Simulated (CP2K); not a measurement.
# AlHCl2 (SMILES [Cl][AlH][Cl]) at AM1

Aim: the vertical ionisation energy of AlHCl2 at AM1, from 2 runs. 

The calculation is run with CP2K 2026.2.

4 further runs of the same task are left out: 1 that didn't finish, 3 set aside as unsound or not needed.

### Step 1. Starting point

The species is AlHCl2 (4 atoms), meant as a singlet with charge 0. As SMILES, `[Cl][AlH][Cl]`. The shape comes from GFN2-xTB, which is rough for such elements, and wasn't checked as a minimum.

Bond lengths: Cl1–Al2 2.023 Å, Al2–Cl3 2.023 Å, Al2–H4 1.522 Å. Angles: Cl1–Al2–Cl3 124.1°, Cl1–Al2–H4 117.9°, Cl3–Al2–H4 118.0°.

### Step 2. Energy and forces at AM1

molecule.inp reads:

```
&GLOBAL
  PROJECT molecule
  RUN_TYPE ENERGY_FORCE
  PRINT_LEVEL MEDIUM
&END

&FORCE_EVAL
  METHOD QS
  &DFT
    &QS
      METHOD AM1
      EPS_DEFAULT 1.0E-10
      &SE
        &COULOMB
          CUTOFF [angstrom] 50
          RC_RANGE [angstrom] 0
        &END
        &EXCHANGE
          CUTOFF [angstrom] 50
          RC_RANGE [angstrom] 0
        &END
      &END
    &END
    &POISSON
      PERIODIC NONE
      POISSON_SOLVER ANALYTIC
    &END
    &SCF
      SCF_GUESS ATOMIC
      EPS_SCF 1.0E-06
      MAX_SCF 80
      &DIAGONALIZATION
        ALGORITHM STANDARD
      &END
      &MIXING
        METHOD DIRECT_P_MIXING
        ALPHA 0.4
      &END
    &END
    &PRINT
      &MOMENTS
        PERIODIC F
        REFERENCE COM
        MAX_MOMENT 1
      &END
      &MO ON
        ENERGIES T
        OCCUPATION_NUMBERS T
        NDIGITS 6
        &EACH
          QS_SCF 0
        &END
        ADD_LAST NUMERIC
      &END
      &HIRSHFELD OFF
      &END
    &END
  &END
  ! structure
  &SUBSYS
    &CELL
      ABC 14.5 14.6 14.4
      PERIODIC NONE
    &END
    &COORD
      UNIT bohr
      Cl    -2.3348133     1.3199737     2.6110724
      Al     0.1403878     0.1014783    -0.0352245
      Cl    -0.2287702    -3.1752501    -1.9696993
      H      2.4231958     1.7537981    -0.6061486
    &END
    &TOPOLOGY
      &CENTER_COORDINATES
      &END
    &END
  &END
  ! extra output
  &PRINT
    &FORCES ON
    &END
  &END
&END
```

Run with:

```
$ OMP_NUM_THREADS=1 cp2k.psmp molecule.inp > molecule.out
```

The log of the run:

```text
CP2K| version string:                                       CP2K version 2026.2
[...]
 GLOBAL| Method name                                                        CP2K
[...]
 GLOBAL| Run type                                                   ENERGY_FORCE
[...]
                             - Atoms:                                          4
[...]
                             - Spherical basis functions:                     13
[...]
 Number of electrons:                                                         18
[...]
     1 P_Mix/Diag. 0.40E+00    0.0     0.79269783       -27.9361204377 -2.79E+01
[...]
    17 DIIS/Diag.  0.75E-07    0.0     0.00000010       -29.9132848390 -4.07E-12
  *** SCF run converged in    17 steps ***
  Core-core repulsion energy [eV]:                            530.69068155994989
  Core Hamiltonian energy [eV]:                             -1331.25442777635590
  Two-electron integral energy [eV]:                          -26.83625989386857
  Electronic energy [eV]:                                   -1344.67255772329031
  Total energy [eV]:                                         -813.98187616334030
  Atomic reference energy [eV]:                               810.43472331755231
  Heat of formation [kcal/mol]:                               -81.79929434829130
[...]
 SE_DIPOLE| Moment [Debye]         -0.60015028      -0.43420358       0.15028565
 SE_DIPOLE| Derivative [a.u.]       0.00000000       0.00000000       0.00000000
 ENERGY| Total FORCE_EVAL ( QS ) energy [hartree]            -29.913284838956077
 FORCES| Atomic forces [hartree/bohr]
 FORCES|   Atom     x               y               z               |f|
 FORCES|      1  1.58925059E-02 -1.20794442E-02 -1.98575569E-02   2.81568336E-02
 FORCES|      2  2.36243124E-03  1.72716847E-03 -5.77705862E-04   2.98294088E-03
 FORCES|      3 -6.02002678E-04  2.31383282E-02  1.60265608E-02   2.81530689E-02
 FORCES|      4 -1.76529345E-02 -1.27860525E-02  4.40870201E-03   2.22383877E-02
 FORCES| Sum     0.00000000E+00 -2.22044605E-16  1.94289029E-16
 FORCES| Total atomic force                                       2.95045816E-16
[...]
```

Wall time 0.93 s (1 thread of Intel Xeon Platinum 8375C at 2.90GHz (Ice Lake), shared host); peak memory 0.19 GiB.

### Step 3. The doublet cation, same level

mol.inp reads:

```
&GLOBAL
  PROJECT mol
  RUN_TYPE ENERGY_FORCE
  PRINT_LEVEL MEDIUM
&END

&FORCE_EVAL
  METHOD QS
  &DFT
    CHARGE 1
    MULTIPLICITY 2
    UNRESTRICTED_KOHN_SHAM T
    &QS
      METHOD AM1
      EPS_DEFAULT 1.0E-10
      &SE
        &COULOMB
          CUTOFF [angstrom] 50
          RC_RANGE [angstrom] 0
        &END
        &EXCHANGE
          CUTOFF [angstrom] 50
          RC_RANGE [angstrom] 0
        &END
      &END
    &END
    &POISSON
      PERIODIC NONE
      POISSON_SOLVER ANALYTIC
    &END
    &SCF
      SCF_GUESS ATOMIC
      EPS_SCF 1.0E-06
      MAX_SCF 100
      ADDED_MOS 8
      &DIAGONALIZATION
        ALGORITHM STANDARD
      &END
      &MIXING
        METHOD DIRECT_P_MIXING
        ALPHA 0.4
      &END
    &END
    &PRINT
      &MOMENTS
        PERIODIC F
        REFERENCE COM
        MAX_MOMENT 1
      &END
      &MO ON
        ENERGIES T
        OCCUPATION_NUMBERS T
        NDIGITS 6
        &EACH
          QS_SCF 0
        &END
        ADD_LAST NUMERIC
      &END
      &HIRSHFELD OFF
      &END
    &END
  &END
  &SUBSYS
    &CELL
      ABC [angstrom] 14.5 14.6 14.4
      PERIODIC NONE
    &END
    &COORD
      UNIT bohr
      Cl    -2.3348133     1.3199737     2.6110724
      Al     0.1403878     0.1014783    -0.0352245
      Cl    -0.2287702    -3.1752501    -1.9696993
      H      2.4231958     1.7537981    -0.6061486
    &END
    &TOPOLOGY
      &CENTER_COORDINATES
      &END
    &END
  &END
  &PRINT
    &FORCES ON
    &END
  &END
&END
```

Run with:

```
$ OMP_NUM_THREADS=1 cp2k.psmp -i mol.inp > mol.out 2>&1
```

The log of the run:

```text
CP2K| version string:                                       CP2K version 2026.2
[...]
 GLOBAL| Method name                                                        CP2K
[...]
 GLOBAL| Run type                                                   ENERGY_FORCE
[...]
 *** WARNING in qs_environment.F:2191 :: More ADDED_MOs requested for beta ***
 *** spin than available.                                                  ***
 *** WARNING in qs_environment.F:2210 :: More added MOs requested than     ***
 *** available. The full set of unoccupied MOs will be used. Use           ***
 *** 'ADDED_MOS -1' to always use all available MOs and to get rid of this ***
[...]
                             - Atoms:                                          4
[...]
                             - Spherical basis functions:                     13
[...]
 Number of electrons:                                                          9
[...]
     1 P_Mix/Diag. 0.40E+00    0.0     0.44078613       -27.3359348217 -2.73E+01
[...]
    18 DIIS/Diag.  0.25E-06    0.0     0.00000040       -29.5061086320 -1.05E-11
  *** SCF run converged in    18 steps ***
  Core-core repulsion energy [eV]:                            530.69068155994989
  Core Hamiltonian energy [eV]:                             -1281.02549434298021
  Two-electron integral energy [eV]:                         -105.13447062865416
  Electronic energy [eV]:                                   -1333.59272965730725
  Total energy [eV]:                                         -802.90204809735724
  Atomic reference energy [eV]:                               810.43472331755231
  Heat of formation [kcal/mol]:                               173.70763098029278
[...]
 SE_DIPOLE| Moment [Debye]         -3.00331922      -2.17431879       0.75088387
 SE_DIPOLE| Derivative [a.u.]       0.00000000       0.00000000       0.00000000
 ENERGY| Total FORCE_EVAL ( QS ) energy [hartree]            -29.506108631955350
 FORCES| Atomic forces [hartree/bohr]
 FORCES|   Atom     x               y               z               |f|
 FORCES|      1  3.20491162E-02 -7.53820088E-03 -2.87158992E-02   4.36872200E-02
 FORCES|      2 -5.08608926E-02 -3.68073653E-02  1.27260174E-02   6.40590670E-02
 FORCES|      3  1.05436420E-02  3.83589036E-02  1.80564115E-02   4.36876169E-02
 FORCES|      4  8.26813445E-03  5.98666256E-03 -2.06652968E-03   1.04150238E-02
 FORCES| Sum     8.32667268E-17 -1.94289029E-16  8.32667268E-17
 FORCES| Total atomic force                                       2.27189178E-16
[...]
```

It took 0.93 s on 1 thread of Intel Xeon Platinum 8375C at 2.90GHz (Ice Lake), shared host; peak memory 0.19 GiB.

### Step 4. Results

At AM1:

| quantity | value |
| --- | --- |
| singlet AlHCl2: total energy | -29.91328 Eh |
| singlet AlHCl2: dipole moment | 0.76 D |
| singlet AlHCl2: HOMO energy | -11.28 eV |
| singlet AlHCl2: heat of formation at this unrelaxed shape | -81.8 kcal/mol |
| singlet AlHCl2: largest force on an atom | 1.448 eV/Å |
| doublet cation: total energy | -29.50611 Eh |
| doublet cation: HOMO energy (highest over α and β) | -17.33 eV |
| doublet cation: LUMO energy (lowest over α and β) | -10.87 eV |
| doublet cation: heat of formation at this unrelaxed shape | 173.7 kcal/mol |
| doublet cation: largest force on an atom | 3.294 eV/Å |
| vertical ionisation energy (to the doublet cation) | 11.080 eV |

**Reading.** The vertical ionisation energy comes to 11.08 eV (256 kcal/mol). The largest force (singlet AlHCl2) is 1.45 eV/Å: the shape isn't a stationary point for this species at this level.
